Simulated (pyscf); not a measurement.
Structures and frequencies: ωB97X-D3(BJ)/def2-SVP in PySCF.

**Question.** For the elementary gas-phase step O=Ru(=O)(OH)–OH (SMILES [O]=[Ru](=[O])([OH])[OH]) [singlet] -> O=Ru(=O)(=O)=O (SMILES [O]=[Ru](=[O])(=[O])=[O]) + H₂ (SMILES [H][H]) (singlet surface; H–O, H–O broken, H–H formed), what barrier and reaction energy does r²SCAN/def2-TZVP give, measured from the reactant's lowest minimum found?

**Answer.** ΔE‡ = 2.39 eV, ΔE = +1.88 eV. ωB97M-D3(BJ)/def2-TZVP gives 3.78 eV and +3.23 eV. Zero-point energy shifts the barrier by -0.24 eV. Both energies are counted from the singlet reactant; its triplet, which may lie lower for this d² Ru(VI) centre, is left out. It is an elimination, with an imaginary mode of 1012i cm⁻¹. On the reactant side the descent ends in a point that may be a rotor saddle (no frequency run), 0.16 eV over the lowest minimum found and 3.52 eV under the saddle at ωB97X-D3(BJ)/def2-TZVP. At ωB97X-D3(BJ)/def2-TZVP the barrier from the zero used here is 3.68 eV. This is the saddle that the search found; another between the same sides may lie lower. Elements past Kr carry the def2 core potentials, without spin-orbit coupling.
